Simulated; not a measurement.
# C2H3NO: the cost of one run

Computed with the Python package of the program. Level of theory: Hartree-Fock/def2-SVPD.

## Step 1: The structure

Bond lengths: N1–C2 1.232 Å, C2–C3 1.488 Å, C3–O4 1.189 Å, N1–H5 1.043 Å, C2–H6 1.108 Å, C3–H7 1.151 Å. Angles: N1–C2–C3 119.3°, N1–C2–H6 123.4°, C3–C2–H6 117.4°, C2–N1–H5 113.3°, C2–C3–O4 124.0°, C2–C3–H7 113.9°, O4–C3–H7 121.7°.

No structure file is read: the coordinates are typed or built in the script.

## Step 2: The script

Contents of ip_c2h3no.py:

```python
"""Removing and adding an electron on C2H3NO at fixed geometry."""

import dft
from ase import Atoms


def total_energy(molecule, charge=0, unpaired=0):
    calc = molecule.calculation().basis(gaussian="def2-SVPD").functional("hf")
    if charge:
        calc = calc.charge(charge)
    if unpaired:
        calc = calc.spin("collinear", total=unpaired)
    report = calc.run(threads=1).report
    if report["published_state_doubts"]:
        print("  doubts:", report["published_state_doubts"])
    return report["free_energy_ev"]

atoms = Atoms(["N", "C", "C", "O", "H", "H", "H"], positions=[
    (-0.9578, 1.0452, -0.3912),
    (-0.148, 0.5463, 0.3912),
    (0.5025, -0.7449, 0.0398),
    (0.3515, -1.3038, -0.9987),
    (-1.1022, 0.4763, -1.2534),
    (0.1396, 1.0166, 1.3526),
    (1.2756, -1.1037, 0.814),
])
system = dft.Crystal.molecule_from_ase(atoms)

# delta-SCF style differences, no relaxation
parent = total_energy(system, 0, 0)
cation = total_energy(system, 1, 1)
print(f"E(N)   = {parent:.5f} eV")
print(f"E(N-1) = {cation:.5f} eV  (1 unpaired)")
print(f"vertical ionisation energy {cation - parent:.3f} eV")
anion = total_energy(system, -1, 1)
print(f"E(N+1) = {anion:.5f} eV  (1 unpaired)")
print(f"vertical electron affinity {parent - anion:.3f} eV" + ("" if anion < parent else " (unbound in this basis)"))
print(f"fundamental gap IP - EA = {cation + anion - 2 * parent:.3f} eV")
```

## Step 3: Running it

On the command line:

```sh
python ip_c2h3no.py
```

What time and memory should one allow on 1 thread of Arm Neoverse V2, shared host?

About 8.2 s, with a peak of 0.33 GiB.
